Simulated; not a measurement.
## adamantane-like cage (HSn)3(YSn)S6: computed trends

7 gas-phase species were relaxed and their properties computed with B3LYP-D3(BJ)/def2-SVP // PBE0-D3(BJ)/def2-SVP. The level after // gave the geometry. B3LYP has the VWN-RPA correlation part, as in Gaussian.

Orbital energies are measured against the vacuum level. In the def2 sets, heavy atoms carry core potentials.

A: adamantane-like cage (HSn)3(Sn)S6, radical (13 atoms, charge 0, multiplicity 2)
B: adamantane-like cage (HSn)3(methylSn)S6 (17 atoms, charge 0, multiplicity 1)
C: adamantane-like cage (HSn)3(isopropylSn)S6 (23 atoms, charge 0, multiplicity 1)
D: adamantane-like cage (HSn)3(n-butylSn)S6 (26 atoms, charge 0, multiplicity 1)
E: adamantane-like cage (HSn)3(vinylSn)S6 (18 atoms, charge 0, multiplicity 1)
F: adamantane-like cage (HSn)3(allylSn)S6 (21 atoms, charge 0, multiplicity 1)
G: adamantane-like cage (HSn)3(benzylSn)S6 (27 atoms, charge 0, multiplicity 1)

| species | HOMO (eV) | LUMO (eV) | HOMO–LUMO gap (eV) |
|---|---|---|---|
| A | – | – | – |
| B | -7.06 | -2.06 | 5.00 |
| C | -7.01 | -2.03 | 4.98 |
| D | -7.02 | -2.03 | 4.99 |
| E | -7.07 | -2.10 | 4.97 |
| F | -6.95 | -2.11 | 4.84 |
| G | -6.66 | -2.09 | 4.57 |

The HOMO runs from -7.07 eV (E) to -6.66 eV (G), a spread of 0.41 eV. The LUMO runs from -2.11 eV (F) to -2.03 eV (D), a spread of 0.08 eV. The HOMO–LUMO gap runs from 4.57 eV (G) to 5.00 eV (B), a spread of 0.43 eV.

PBE-D3(BJ)/def2-SVP // PBE0-D3(BJ)/def2-SVP minus the first level at the same geometries, species by species (eV):

| species | HOMO–LUMO gap |
|---|---|
| A | – |
| B | -1.52 |
| C | -1.52 |
| D | -1.52 |
| E | -1.53 |
| F | -1.45 |
| G | -1.29 |

The mean shift of the HOMO–LUMO gap is -1.47 eV.

Derived quantity: electronic energy of homolysis of the metal–ligand bond (relaxed doublet parts, no counterpoise, zero-point or spin–orbit term), in kcal/mol. Level 1: B3LYP-D3(BJ)/def2-SVP // PBE0-D3(BJ)/def2-SVP. Level 2: CAM-B3LYP-D3(BJ)/def2-SVP // PBE0-D3(BJ)/def2-SVP. Level 3: PBE-D3(BJ)/def2-SVP // PBE0-D3(BJ)/def2-SVP.

```csv
case,level 1,level 2,level 3
allyl,49.3,52.0,50.4
benzyl,54.2,57.0,54.5
isopropyl,60.5,62.7,60.8
n-butyl,63.5,66.2,64.4
methyl,66.3,69.5,68.1
vinyl,72.3,75.3,72.6
```

At level 1 the values run from 49.3 to 72.3 kcal/mol. Level 2 differs from level 1 by 2.7 kcal/mol on average, and both put the cases in the same order. In def2-SVP the basis set superposition error makes bonds too strong.

Limits: lone species in the gas phase, one start for each with no search for lower structures at the DFT level, no frequency check at the DFT level, no zero-point, thermal or spin–orbit terms unless named.

Codes: unnamed code.
